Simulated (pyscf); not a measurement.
Four-centre exchange: InH₃ + H₂S → InH₃ + H₂S

Gas phase, singlet surface, charge 0. Bonds broken: In1–H6, H2–S5. Bonds formed: In1–H2, S5–H6. Optimised with ωB97X-D3(BJ)/def2-SVP in PySCF. Correlated levels are frozen-core, on RHF or UHF. ΔMP2 is the change of the MP2 total energy from the triple- to the quadruple-zeta basis.

Transition state (Å):

```xyz
7

In     0.9724     0.6865    -0.5357
H     -1.5037    -0.4976     0.3278
H      0.6823     2.0808    -1.4704
H      2.0985    -0.5926    -0.5766
S     -0.6260     0.4942     1.3030
H      0.5073     1.2116     2.2545
H     -0.1592    -0.6468     1.8280
```

One imaginary mode, 931i cm⁻¹; descent along it reached the two sides named, in the forms told below.

| bond | change | reactant side (Å) | saddle | product side |
|---|---|---|---|---|
| In1–H6 | breaks | 1.732 | 2.9 | 3.2 |
| H2–S5 | breaks | 1.347 | 1.645 | 3.4 |
| In1–H2 | forms | 3.2 | 2.9 | 1.732 |
| S5–H6 | forms | 3.4 | 1.645 | 1.347 |

Electronic energies relative to the separated reactants (kJ/mol):

| level | barrier | reaction energy | reverse barrier |
|---|---|---|---|
| ωB97X-D3(BJ)/def2-TZVP | 225.2 | 0.0 | 225.2 |
| PBE/def2-TZVP | 197.5 | 0.0 | 197.5 |
| r²SCAN/def2-TZVP | 208.9 | 0.0 | 208.9 |
| B3LYP-D3(BJ)/def2-TZVP | 220.1 | 0.0 | 220.1 |
| PBE0-D3(BJ)/def2-TZVP | 212.3 | 0.0 | 212.3 |
| M06-2X/def2-TZVP | 232.2 | 0.0 | 232.2 |
| ωB97M-D3(BJ)/def2-TZVP | 243.5 | 0.0 | 243.5 |
| HF/def2-TZVP | 308.0 | 0.0 | 308.0 |
| MP2/def2-QZVPP | 233.4 | 0.0 | 233.4 |
| CCSD/def2-TZVPP | 255.7 | 0.0 | 255.7 |
| CCSD(T)/def2-TZVPP | 243.7 | 0.0 | 243.7 |
| CCSD(T)/def2-TZVPP + ΔMP2(QZVPP) | 234.9 | 0.0 | 234.9 |

With CCSD(T)/def2-TZVPP + ΔMP2(QZVPP) energies and thermal terms (ideal gas, 1 atm, RRHO with modes under 100 cm⁻¹ raised to 100, one conformer, R ln 2 for rigid chiral ones), in kJ/mol:

```json
[
 {"T (K)": "298", "ΔH‡": "234.0", "ΔG‡": "274.0", "ΔH": "0.0", "ΔG": "0.0"},
 {"T (K)": "600", "ΔH‡": "234.5", "ΔG‡": "314.5", "ΔH": "0.0", "ΔG": "0.0"},
 {"T (K)": "900", "ΔH‡": "237.2", "ΔG‡": "354.0", "ΔH": "0.0", "ΔG": "0.0"},
 {"T (K)": "1200", "ΔH‡": "240.3", "ΔG‡": "392.5", "ΔH": "0.0", "ΔG": "0.0"}
]
```

On the reactant side the descent ends in an adduct with a In–S contact, 55.8 kJ/mol under the separated species and 281.0 kJ/mol under the saddle at ωB97X-D3(BJ)/def2-TZVP. On the product side the descent ends in an adduct with a In–S contact, 55.8 kJ/mol under the separated species and 281.1 kJ/mol under the saddle at ωB97X-D3(BJ)/def2-TZVP. The same reactants have a lower exit, to HS–InH₂ + H₂ (barrier +43.0 kJ/mol at ωB97M-D3(BJ), against +243.5 kJ/mol here). This is the saddle that the search found; another between the same sides may lie lower. The CCSD(T) − MP2 part came from the unnamed code, without density fitting, on the same reference. The frozen core leaves the outer d or s,p core shells of the metals and heavy elements correlated in the MP2 and CC values, and def2-TZVPP describes them poorly, which can shift differences by a few kcal/mol. Elements past Kr carry the def2 core potentials, without spin-orbit coupling.
